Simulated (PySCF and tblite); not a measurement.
Values are calculated unless marked as measured or tabulated.
## Conformers and averaged properties: C₃H₄O₂, numbered as in [CH2:1]=[CH:2][O:3][CH:4]=[O:5]

Free energies: CAM-B3LYP-D3(BJ)/def2-TZVP (IEF-PCM, chloroform) on GFN2-xTB structures plus GFN2-xTB thermal terms, symmetry and mirror images included. Conformers within 3 kcal/mol (GFN2-xTB free energy) were kept, 10 at most. GIAO shieldings: wB97X-D/pcSseg-1 (IEF-PCM, chloroform). Couplings: B3LYP/pcJ-1. TDDFT excitations: CAM-B3LYP/def2-SVPD (IEF-PCM, chloroform). Couplings are for ¹³C, ¹H, ¹⁷O. Shifts are against TMS (¹H), TMS (¹³C) at the same level; of two unlike H on one atom, a is the less shielded. Codes: tblite and PySCF.

Torsions listed: C1–C2–O3–C4, C2–O3–C4–O5.

```csv
conformer,shape,symmetry,E(GFN2) kcal/mol,E(DFT) kcal/mol,G(298.15 K) kcal/mol,weight %,dipole D
1,"180°, 0°",Cs,0.00,0.00,0.00,99.4,2.13
2,"0°, 0°",Cs,0.95,3.08,3.08,0.6,2.26
```

Weights (%) against temperature:

```tsv
T (K)	1	2	S(mix) cal/mol/K
150	100.0	0.0	0.00
200	100.0	0.0	0.01
250	99.8	0.2	0.03
298.15	99.4	0.6	0.07
400	98.0	2.0	0.19
```

Averaged shifts at 298.15 K. ¹H: 8.13 (H4, 1H), 8.02 (H2, 1H), 5.42 (H1a, 1H), 5.24 (H1b, 1H) ppm. ¹³C: 166.3 (C4), 149.0 (C2), 106.7 (C1) ppm.

Averaged couplings (Hz): ¹J(C1,C2) 97.3, ²J(C1,O3) -10.9, ⁴J(C1,O5) -0.7, ¹J(C1,H1b) 173.4, ¹J(C1,H1a) 164.0, ²J(C1,H2) 9.2, ¹J(C2,O3) 23.1, ³J(C2,O5) -2.5, ²J(H1b,C2) 10.0, ²J(H1a,C2) -8.2, ¹J(C2,H2) 196.9, ³J(C2,H4) 5.9, ¹J(O3,C4) 37.7, ²J(O3,O5) -7.3, ³J(H1b,O3) -11.6, ³J(H1a,O3) -3.6, ²J(H2,O3) -1.9, ²J(O3,H4) -46.8, ¹J(C4,O5) 27.2, ⁴J(H1b,C4) 0.5, ³J(H2,C4) 4.1, ¹J(C4,H4) 234.9, ²J(H4,O5) -9.7, ²J(H1b,H1a) -2.7, ³J(H1b,H2) 7.8, ⁵J(H1b,H4) 1.8, ³J(H1a,H2) 15.4, ⁵J(H1a,H4) 0.9, ⁴J(H2,H4) -1.1.

Coordinates of conformer 1 (Å):

```xyz
9

C    -1.711    0.359   -0.458
C    -0.514   -0.191   -0.520
O     0.614    0.520   -0.160
C     1.796   -0.082   -0.240
O     2.011   -1.201   -0.597
H    -2.584   -0.199   -0.739
H    -1.846    1.373   -0.126
H    -0.322   -1.205   -0.846
H     2.570    0.633    0.084
```

Coordinates of conformer 2 (Å):

```xyz
9

C    -1.311   -0.187    0.419
C    -0.544   -0.495   -0.610
O     0.787   -0.185   -0.814
C     1.525    0.505    0.044
O     1.212    0.969    1.099
H    -2.338   -0.506    0.425
H    -0.959    0.374    1.264
H    -0.897   -1.061   -1.463
H     2.538    0.592   -0.390
```

Shifts are unscaled: against experiment ¹³C can be off by 15 ppm or more and ¹H by 0.8 ppm.

Search and properties took 2.4 min on 1 thread of Arm Neoverse N1, shared host (rough), launched as `OMP_NUM_THREADS=1 python ens_run.py task.json out`.
